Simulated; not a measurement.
# CHO2 (SMILES [O]C=O): levels of theory compared

We compute a comparison of 6 runs (UHF/STO-3G, U-r2SCAN/STO-3G, UPBE/STO-3G, UCCSDT(Q)/STO-3G, UCCSDT/STO-3G, UCCSD/STO-3G) of CHO2. 

The calculation is run with an electronic-structure code.

54 further runs of the same task are left out: 9 that didn't finish, 45 set aside as unsound or not needed.

## Step 1: The system as given

The species is CHO2 (4 atoms), meant as a doublet with charge 0. SMILES: `[O]C=O`. The C2–O1 distance was set to 2.429 Å, away from the relaxed value. At this shape a bond of the SMILES string is far longer than usual.

Bond lengths: C2–O3 1.215 Å, C2–H4 1.171 Å. Angles: O3–C2–H4 107.1°. A long bond or contact: O1–C2 2.429 Å.

## Step 2: A single-point energy at UHF/STO-3G (run 1)

in.yaml

```yaml
basis:
  gaussian: {orbitals: STO-3G}
crystal:
  periodic: [false, false, false]
  atoms:
    - {symbol: O, position_ang: [-2.273669, 0.178096, 0.892789]}
    - {symbol: C, position_ang: [-0.004500, -0.097700, 0.071000]}
    - {symbol: O, position_ang: [1.014500, -0.755200, 0.138000]}
    - {symbol: H, position_ang: [0.184800, 0.752600, -0.711300]}
magnetization: {spin_polarized: true, initial_magnetization: 1}
hamiltonian: {xc: hf}
accuracy: high
```

On the command line:

```sh
$ dft run in.yaml --threads 1 --pin off --max-ram 2610MiB --events-out events.jsonl --progress --plain --runs-dir runs
```

What it wrote:

```text
Warning: RAYON_NUM_THREADS=1 ignored (pool sized by the plan → 1); use --threads N
Functional definition: HF
  name "HF"
  exchange = exact_x
  correlation = 0
259 factors; integrals over basis functions are off by at most 3.0e-8 eV
mean field evaluation 1: about -5031.8710 eV, gradient 2.7e1 eV
mean field evaluation 2: about -5031.8995 eV, gradient 2.7e1 eV
mean field evaluation 4: about -5032.5364 eV, gradient 2.6e1 eV
mean field evaluation 8: about -5038.5470 eV, gradient 1.1e1 eV
mean field evaluation 16: about -5047.6508 eV, gradient 5.4e0 eV
mean field evaluation 32: about -5041.7661 eV, gradient 1.7e1 eV
mean field evaluation 64: about -5048.4078 eV, gradient 2.0e-5 eV
mean field evaluation 96: about -5048.3099 eV, gradient 2.2e-1 eV
mean field evaluation 128: about -5048.1784 eV, gradient 8.0e-1 eV
mean field evaluation 160: about -5048.4077 eV, gradient 8.3e-2 eV
mean field evaluation 192: about -5046.8857 eV, gradient 4.2e-1 eV
mean field evaluation 224: about -5047.0327 eV, gradient 2.9e-1 eV
mean field evaluation 256: about -5043.7638 eV, gradient 2.0e0 eV
mean field evaluation 288: about -5041.5572 eV, gradient 7.4e0 eV
mean field evaluation 320: about -5033.8279 eV, gradient 1.7e1 eV
mean field -5048.40783425 eV, -185.5255659749 hartree, gradient 2.8e-8 eV, S^2 1.998574; 8 other end points of the search recorded, 0 dependent functions left out
reference -5048.40783425 eV, -185.5255659749 hartree; 12, 11 occupied and 4, 5 virtual orbitals, 259 factors
Total energy: -5048.40783425 eV, -185.5255659749 hartree
```

It took 0.66 s on 1 thread of Intel Xeon Platinum 8259CL at 2.50GHz (Skylake/Cascade Lake), shared host.

## Step 3: A single-point energy at U-r2SCAN/STO-3G (run 2)

Changes to in.yaml since step 2:

```diff
@@ -1,3 +1 @@
-basis:
-  gaussian: {orbitals: STO-3G}
 crystal:
@@ -9,4 +7,6 @@
     - {symbol: H, position_ang: [0.184800, 0.752600, -0.711300]}
+basis:
+  gaussian: {orbitals: STO-3G}
 magnetization: {spin_polarized: true, initial_magnetization: 1}
-hamiltonian: {xc: hf}
+hamiltonian: {xc: {name: r2SCAN}}
 accuracy: high
```

On the command line:

```sh
$ dft run in.yaml --threads 1 --pin off --max-ram 2610MiB --events-out events.jsonl --progress --plain --runs-dir runs
```

What it wrote:

```text
Warning: RAYON_NUM_THREADS=1 ignored (pool sized by the plan → 1); use --threads N
Functional definition: r2SCAN
  name "r2SCAN"
  parameter k0 = 0.174
  parameter k1 = 0.065
  parameter a1 = 4.9479
  exchange = r2scan_x(k0 = k0, k1 = k1, a1 = a1)
  correlation = r2scan_c
259 factors; integrals over basis functions are off by at most 3.0e-8 eV
mean field evaluation 1: about -5061.3595 eV, gradient 1.9e1 eV
mean field evaluation 2: about -4857.1244 eV, gradient 3.5e1 eV
mean field evaluation 4: about -5014.9862 eV, gradient 3.2e1 eV
mean field evaluation 8: about -5069.3991 eV, gradient 8.6e-1 eV
mean field evaluation 16: about -5069.3680 eV, gradient 7.6e-5 eV
mean field evaluation 32: about -5067.9852 eV, gradient 2.5e0 eV
mean field -5069.36803340 eV, -186.2958390863 hartree, gradient 9.2e-9 eV, S^2 1.538949; 6 other end points of the search recorded, 0 dependent functions left out
reference -5069.36803382 eV, -186.2958391019 hartree; 12, 11 occupied and 4, 5 virtual orbitals, 259 factors
Total energy: -5069.36803382 eV, -186.2958391019 hartree
```

It took 11 s on 1 thread of Intel Xeon Platinum 8259CL at 2.50GHz (Skylake/Cascade Lake), shared host; peak memory 0.21 GiB.

Runs 3 to 4 aren't shown in full; the table further down has their settings and results.

## Step 4: A single-point energy at UCCSDT/STO-3G (run 5)

molecule.yaml

```yaml
crystal:
  periodic: [false, false, false]
  atoms:
    - {symbol: O, position_ang: [-2.273669, 0.178096, 0.892789]}
    - {symbol: C, position_ang: [-0.004500, -0.097700, 0.071000]}
    - {symbol: O, position_ang: [1.014500, -0.755200, 0.138000]}
    - {symbol: H, position_ang: [0.184800, 0.752600, -0.711300]}
basis:
  gaussian:
    orbitals: STO-3G
magnetization:
  spin_polarized: true
  initial_magnetization: 1
correlation:
  method: ccsdt
  frozen_orbitals: {C: 1, H: 0, O: 1}
accuracy: high
scf:
  omitted_lower_state_checks: [cluster_reference, increment]
```

On the command line:

```sh
$ dft run molecule.yaml --threads 1 --pin off --max-ram 2610MiB --events-out events.jsonl --progress --plain --runs-dir runs
```

What it wrote:

```text
Warning: RAYON_NUM_THREADS=1 ignored (pool sized by the plan → 1); use --threads N
[... 19 lines left out ...]
3 core orbitals not correlated: weight in the atoms' cores, before any rotation towards them, 1.000 or more for the frozen orbitals, at most 0.000 for the correlated occupied ones
[... 141 lines left out ...]
Total energy: -5052.46482724 eV, -185.6746577173 hartree
Checks for a lower state left out: cluster_reference, increment
```

Wall time 4.8 s (1 thread of Intel Xeon Platinum 8259CL at 2.50GHz (Skylake/Cascade Lake), shared host).

## Step 5: A single-point energy at UCCSD/STO-3G (run 6)

Changes to in.yaml since step 3:

```diff
@@ -8,5 +8,12 @@
 basis:
-  gaussian: {orbitals: STO-3G}
-magnetization: {spin_polarized: true, initial_magnetization: 1}
-hamiltonian: {xc: {name: r2SCAN}}
+  gaussian:
+    orbitals: STO-3G
+scf:
+  omitted_lower_state_checks: [cluster_reference, increment]
+magnetization:
+  spin_polarized: true
+  initial_magnetization: 1
+correlation:
+  method: ccsd
+  frozen_orbitals: {C: 1, H: 0, O: 1}
 accuracy: high
```

On the command line:

```sh
$ dft run in.yaml --threads 1 --pin off --max-ram 2610MiB --events-out events.jsonl --progress --plain --runs-dir runs
```

What it wrote:

```text
Warning: RAYON_NUM_THREADS=1 ignored (pool sized by the plan → 1); use --threads N
[... 19 lines left out ...]
3 core orbitals not correlated: weight in the atoms' cores, before any rotation towards them, 1.000 or more for the frozen orbitals, at most 0.000 for the correlated occupied ones
[... 81 lines left out ...]
Total energy: -5052.29900981 eV, -185.6685640392 hartree
Checks for a lower state left out: cluster_reference, increment
```

Run time: 1.2 s. Hardware: 1 thread of Intel Xeon Platinum 8259CL at 2.50GHz (Skylake/Cascade Lake), shared host.

## Step 6: Overview of the runs

| run | level | frozen core orbitals | energy (Eh) | ⟨S²⟩ | wall time |
| --- | --- | --- | --- | --- | --- |
| 1 | UHF/STO-3G | – | -185.525566 | 1.999 | 0.66 s |
| 2 | U-r2SCAN/STO-3G | – | -186.295839 | 1.539 | 11 s |
| 3 | UPBE/STO-3G | – | -186.155621 | 1.384 | 6.6 s |
| 4 | UCCSDT(Q)/STO-3G | 3 | -185.675537 | 1.999 | 5.7 s |
| 5 | UCCSDT/STO-3G | 3 | -185.674658 | 1.999 | 4.8 s |
| 6 | UCCSD/STO-3G | 3 | -185.668564 | 1.999 | 1.2 s |

## Step 7: Summary of results

| quantity | value |
| --- | --- |
| run 6: total energy | -185.66856 Eh |
| run 6: correlation energy (3 core orbitals frozen) | -143.0 mEh |
| run 6: ⟨S²⟩ of the reference determinant | 1.999 |
| run 6: T1 diagnostic | 0.064 |

What this shows: Below the UHF energy at the same shape and in the same basis (STO-3G): UCCSDT(Q) -150.0 mEh; UCCSDT -149.1 mEh; UCCSD -143.0 mEh. Totals of different functionals can't be ranked against each other. In runs 1, 2, 3, 4, 5, 6 the basis is minimal, so the values are rough. Spin contamination of the reference: run 1 ⟨S²⟩ = 2.00, run 4 ⟨S²⟩ = 2.00, run 5 ⟨S²⟩ = 2.00, run 6 ⟨S²⟩ = 2.00, run 2 ⟨S²⟩ = 1.54, run 3 ⟨S²⟩ = 1.38. Where it is this large, the reference is a mixture of spin states, and values that rest on it are in doubt. All runs together took 30 s, the longest 11 s.
